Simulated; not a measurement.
# Pyrite SiP2

Computed with PBEsol (PAW).

Settings: plane-wave cutoff 520 eV, 10×10×10 k mesh, Fermi–Dirac smearing 0.05 eV, scalar-relativistic PAW data made under PBE.

Cell (relaxed at this level):

```cif
data_P8Si4
_chemical_formula_sum 'P8 Si4'
_space_group_name_H-M_alt 'Pa-3'
_space_group_IT_number 205
_space_group_name_Hall '-P 2ac 2ab 3'
_cell_length_a 5.69101
_cell_length_b 5.69101
_cell_length_c 5.69101
_cell_angle_alpha 90.000
_cell_angle_beta 90.000
_cell_angle_gamma 90.000
loop_
_atom_site_label
_atom_site_type_symbol
_atom_site_symmetry_multiplicity
_atom_site_Wyckoff_symbol
_atom_site_fract_x
_atom_site_fract_y
_atom_site_fract_z
_atom_site_occupancy
P1 P 8 c 0.39034 0.39034 0.39034 1
Si1 Si 4 a 0.00000 0.00000 0.00000 1
```

- band gap = none
- bulk modulus B0 = 120 GPa

Note: the bulk modulus is −V dP/dV from two relaxed cells at ±2 % in volume.

Static lattice: no zero-point or thermal effects.

The result took very roughly 3 core-minutes.

The program is a quantum-chemistry and plane-wave code.
